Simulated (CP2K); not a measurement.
**MNDO run of C4H10N (SMILES [CH2]C(C)(C)N)**

What is the energy change on altering one bond length of C4H10N at MNDO? 

The results are computed with CP2K 2026.2.

3 further runs of the same task are left out: 1 that didn't finish, 2 set aside as unsound or not needed.

## 1. Starting point

The species is C4H10N (15 atoms), meant as a doublet with charge 0. As SMILES, `[CH2]C(C)(C)N`. The coordinates come from a GFN2-xTB relaxation. This is one conformer, not always the lowest.

Bond lengths: C1–C2 1.480 Å, C2–C3 1.530 Å, C2–C4 1.529 Å, C2–N5 1.483 Å, C1–H6 1.074 Å, C1–H7 1.074 Å, C3–H8 1.088 Å, C3–H9 1.087 Å, C3–H10 1.086 Å, C4–H11 1.087 Å, C4–H12 1.088 Å, C4–H13 1.086 Å, N5–H14 1.015 Å, N5–H15 1.015 Å. Some angles: C1–C2–C3 111.7°, C1–C2–C4 111.7°, C1–C2–N5 108.3°, C3–C2–C4 110.5°, C3–C2–N5 107.1°, C4–C2–N5 107.2°, C2–C1–H6 120.1°, C2–C1–H7 119.9°, C2–C3–H8 110.5°, C2–C3–H9 110.1°.

## 2. Energy and gradient at MNDO

Contents of molecule.xyz:

```xyz
15

C      0.024610     1.054450    -1.092530
C     -0.050290     0.028790    -0.027970
C      0.622010     0.501160     1.262210
C      0.543730    -1.304490    -0.483190
N     -1.478730    -0.212530     0.287030
H     -0.093520     0.771430    -2.121650
H     -0.093410     2.092830    -0.843890
H      0.206910     1.454860     1.580320
H      1.689930     0.623960     1.104170
H      0.457900    -0.229140     2.049540
H      0.384590    -2.057560     0.283740
H      0.067740    -1.639310    -1.401990
H      1.609570    -1.197070    -0.663920
H     -1.972600    -0.530920    -0.540300
H     -1.918440     0.643520     0.608410
```

Contents of job.inp:

```
&GLOBAL
    PROJECT_NAME job
    RUN_TYPE ENERGY_FORCE
    PRINT_LEVEL MEDIUM
&END GLOBAL
&FORCE_EVAL
    METHOD Quickstep
    &DFT
        MULTIPLICITY 2
        LSD T
        &QS
            METHOD MNDO
            EPS_DEFAULT 1.0E-10
            &SE
                &COULOMB
                    CUTOFF [angstrom] 50
                    RC_RANGE [angstrom] 0
                &END COULOMB
                &EXCHANGE
                    CUTOFF [angstrom] 50
                    RC_RANGE [angstrom] 0
                &END EXCHANGE
            &END SE
        &END QS
        # no periodic images
        &POISSON
            PERIODIC NONE
            POISSON_SOLVER ANALYTIC
        &END POISSON
        &SCF
            SCF_GUESS ATOMIC
            EPS_SCF 1.0E-06
            MAX_SCF 100
            &DIAGONALIZATION
                ALGORITHM STANDARD
            &END DIAGONALIZATION
            &MIXING
                METHOD DIRECT_P_MIXING
                ALPHA 0.4
            &END MIXING
        &END SCF
        &PRINT
            &MOMENTS
                PERIODIC F
                REFERENCE COM
                MAX_MOMENT 1
            &END MOMENTS
            &MO ON
                ENERGIES T
                OCCUPATION_NUMBERS T
                NDIGITS 6
                &EACH
                    QS_SCF 0
                &END EACH
                ADD_LAST NUMERIC
            &END MO
            &HIRSHFELD OFF
            &END HIRSHFELD
        &END PRINT
    &END DFT
    &SUBSYS
        &CELL
            ABC 13.7 14.2 14.2
            PERIODIC NONE
        &END CELL
        &TOPOLOGY
            COORD_FILE_NAME molecule.xyz
            COORD_FILE_FORMAT XYZ
            &CENTER_COORDINATES
            &END CENTER_COORDINATES
        &END TOPOLOGY
    &END SUBSYS
    &PRINT
        &FORCES ON
        &END FORCES
    &END PRINT
&END FORCE_EVAL
```

Command:

```sh
OMP_NUM_THREADS=1 cp2k.psmp -i job.inp -o job.out
```

What it wrote:

```text
CP2K| version string:                                       CP2K version 2026.2
[...]
 GLOBAL| Method name                                                        CP2K
[...]
 GLOBAL| Run type                                                   ENERGY_FORCE
[...]
                             - Atoms:                                         15
[...]
                             - Spherical basis functions:                     30
[...]
 Number of electrons:                                                         16
[...]
     1 P_Mix/Diag. 0.40E+00    0.0     0.45135663       -21.5865695620 -2.16E+01
[...]
    17 DIIS/Diag.  0.14E-06    0.0     0.00000038       -31.6017240004 -1.14E-11
  *** SCF run converged in    17 steps ***
  Core-core repulsion energy [eV]:                           2588.07035561977000
  Core Hamiltonian energy [eV]:                             -1308.75091454394260
  Two-electron integral energy [eV]:                        -4278.49216676141623
  Electronic energy [eV]:                                   -3447.99699792465071
  Total energy [eV]:                                         -859.92664230488049
  Atomic reference energy [eV]:                               860.76705693689189
  Heat of formation [kcal/mol]:                                19.38042335563355
[...]
 SE_DIPOLE| Moment [Debye]         -0.05058680      -0.89691633       0.92509644
 SE_DIPOLE| Derivative [a.u.]       0.00000000       0.00000000       0.00000000
 ENERGY| Total FORCE_EVAL ( QS ) energy [hartree]            -31.601724000439674
 FORCES| Atomic forces [hartree/bohr]
 FORCES|   Atom     x               y               z               |f|
 FORCES|      1 -6.76682804E-03  1.08768775E-02 -1.09665925E-02   1.68630536E-02
 FORCES|      2 -1.71012825E-02 -5.83709422E-04  1.96458743E-03   1.72236519E-02
 FORCES|      3 -7.94602210E-04 -4.56907546E-05 -7.33016526E-04   1.08203214E-03
 FORCES|      4 -9.65788158E-04  1.88875648E-04  3.42865936E-04   1.04210260E-03
 FORCES|      5 -1.25239698E-02 -5.66399592E-03  5.98122946E-03   1.49901893E-02
 FORCES|      6  4.72277871E-03  1.60028471E-03 -1.04494087E-02   1.15782422E-02
 FORCES|      7  4.79139216E-03  1.03002857E-02 -2.12891443E-03   1.15579237E-02
 FORCES|      8 -3.51681061E-03  1.66107086E-02  9.22370427E-03   1.93225339E-02
 FORCES|      9  1.87031784E-02  3.32301746E-03  5.38952596E-04   1.90037312E-02
 FORCES|     10  1.01966365E-03 -9.83514505E-03  1.76310400E-02   2.02144345E-02
 FORCES|     11  8.13621041E-04 -1.72037358E-02  1.03691606E-02   2.01034822E-02
 FORCES|     12 -4.72769158E-03 -9.65484865E-03 -1.61607115E-02   1.94096823E-02
 FORCES|     13  1.85821750E-02 -1.45255311E-03 -4.24786712E-03   1.91167861E-02
[...]
```

It took 0.48 s on 1 thread of Arm Neoverse N1, shared host; peak memory 0.14 GiB.

## 3. The distorted shape

molecule.xyz, as its differences from that of step 2:

```diff
@@ -2,3 +2,3 @@
 
-C      0.024610     1.054450    -1.092530
+C      0.017118     0.951853    -0.986042
 C     -0.050290     0.028790    -0.027970
@@ -7,4 +7,4 @@
 N     -1.478730    -0.212530     0.287030
-H     -0.093520     0.771430    -2.121650
-H     -0.093410     2.092830    -0.843890
+H     -0.101012     0.668833    -2.015162
+H     -0.100902     1.990233    -0.737402
 H      0.206910     1.454860     1.580320
```

Contents of gas.inp:

```
&GLOBAL
   PROJECT gas
   RUN_TYPE ENERGY_FORCE
   PRINT_LEVEL MEDIUM
&END

&FORCE_EVAL
   METHOD QUICKSTEP
   &DFT
      MULTIPLICITY 2
      UKS T
      ! Quickstep
      &QS
         METHOD MNDO
         EPS_DEFAULT 1.0E-10
         &SE
            &COULOMB
               CUTOFF [angstrom] 50
               RC_RANGE [angstrom] 0
            &END
            &EXCHANGE
               CUTOFF [angstrom] 50
               RC_RANGE [angstrom] 0
            &END
         &END
      &END
      ! no periodic images
      &POISSON
         PERIODIC NONE
         POISSON_SOLVER ANALYTIC
      &END
      ! self-consistent field
      &SCF
         SCF_GUESS ATOMIC
         EPS_SCF 1.0E-06
         MAX_SCF 100
         &DIAGONALIZATION
            ALGORITHM STANDARD
         &END
         &MIXING
            METHOD DIRECT_P_MIXING
            ALPHA 0.4
         &END
      &END
      &PRINT
         &MOMENTS
            PERIODIC F
            REFERENCE COM
            MAX_MOMENT 1
         &END
         &MO ON
            ENERGIES T
            OCCUPATION_NUMBERS T
            NDIGITS 6
            &EACH
               QS_SCF 0
            &END
            ADD_LAST NUMERIC
         &END
         &HIRSHFELD OFF
         &END
      &END
   &END
   ! structure
   &SUBSYS
      ! vacuum box
      &CELL
         ABC 13.7 14 14.1
         PERIODIC NONE
      &END
      &TOPOLOGY
         COORD_FILE_NAME molecule.xyz
         COORD_FILE_FORMAT XYZ
         &CENTER_COORDINATES
         &END
      &END
   &END
   ! extra output
   &PRINT
      &FORCES ON
      &END
   &END
&END
```

Command:

```sh
OMP_NUM_THREADS=1 cp2k.psmp -i gas.inp > gas.out 2>&1
```

What it wrote:

```text
CP2K| version string:                                       CP2K version 2026.2
[...]
 GLOBAL| Method name                                                        CP2K
[...]
 GLOBAL| Run type                                                   ENERGY_FORCE
[...]
                             - Atoms:                                         15
[...]
                             - Spherical basis functions:                     30
[...]
 Number of electrons:                                                         16
[...]
     1 P_Mix/Diag. 0.40E+00    0.0     0.42089936       -21.4540756584 -2.15E+01
[...]
    16 DIIS/Diag.  0.32E-06    0.0     0.00000075       -31.5688089441 -4.51E-11
  *** SCF run converged in    16 steps ***
  Core-core repulsion energy [eV]:                           2624.42927047203239
  Core Hamiltonian energy [eV]:                             -1310.78407487604818
  Two-electron integral energy [eV]:                        -4345.35234733902871
  Electronic energy [eV]:                                   -3483.46024854556208
  Total energy [eV]:                                         -859.03097807353015
  Atomic reference energy [eV]:                               860.76705693689189
  Heat of formation [kcal/mol]:                                40.03493284046261
[...]
 SE_DIPOLE| Moment [Debye]         -0.02442271      -0.84766291       0.87119790
 SE_DIPOLE| Derivative [a.u.]       0.00000000       0.00000000       0.00000000
 ENERGY| Total FORCE_EVAL ( QS ) energy [hartree]            -31.568808944152359
 FORCES| Atomic forces [hartree/bohr]
 FORCES|   Atom     x               y               z               |f|
 FORCES|      1  3.02643579E-04  1.26608597E-01 -1.31107051E-01   1.82260493E-01
 FORCES|      2 -1.64239060E-02 -1.08847047E-01  1.13870563E-01   1.58379069E-01
 FORCES|      3  1.87487671E-03 -3.03958234E-03  1.01894401E-02   1.07971715E-02
 FORCES|      4  1.35814677E-03 -1.07572087E-02  3.69803397E-03   1.14558962E-02
 FORCES|      5 -2.48171770E-02 -1.20650723E-02  1.31556832E-02   3.05700874E-02
 FORCES|      6  4.86493883E-03  7.29542232E-03 -1.94981676E-02   2.13791804E-02
 FORCES|      7  4.96615367E-03  1.92018534E-02 -8.08731512E-03   2.14191158E-02
 FORCES|      8 -3.51519882E-03  1.67387339E-02  9.99687611E-03   1.98110920E-02
 FORCES|      9  1.90338014E-02  3.20510812E-03  8.11541727E-04   1.93188228E-02
 FORCES|     10  1.21695982E-03 -9.74905656E-03  1.80468802E-02   2.05478705E-02
 FORCES|     11  9.94417928E-04 -1.76412503E-02  1.02833842E-02   2.04438394E-02
 FORCES|     12 -4.77710827E-03 -1.04359773E-02 -1.62538976E-02   1.98977278E-02
 FORCES|     13  1.89166307E-02 -1.74856074E-03 -4.13300348E-03   1.94416589E-02
[...]
```

It took 0.46 s on 1 thread of Arm Neoverse N1, shared host; peak memory 0.14 GiB.

## 4. Summary of results

At MNDO:

| quantity | value |
| --- | --- |
| first shape: total energy | -31.60172 Eh |
| first shape: dipole moment | 1.29 D |
| first shape: HOMO energy (highest over α and β) | -9.70 eV |
| first shape: heat of formation at this unrelaxed shape | 19.4 kcal/mol |
| first shape: largest force on an atom | 1.039 eV/Å |
| distorted shape: total energy | -31.56881 Eh |
| distorted shape: dipole moment | 1.22 D |
| distorted shape: HOMO energy (highest over α and β) | -9.60 eV |
| distorted shape: heat of formation at this unrelaxed shape | 40.0 kcal/mol |
| distorted shape: largest force on an atom | 9.372 eV/Å |
| energy change with the C1–C2 bond shortened from 1.480 to 1.332 Å | 0.896 eV |

With the C1–C2 bond shortened from 1.480 to 1.332 Å the energy rises by 0.90 eV (86.4 kJ/mol). The first shape isn't relaxed at this level, so the change isn't measured from a minimum. The largest force (first shape) is 1.04 eV/Å: the shape isn't a stationary point for this species at this level.
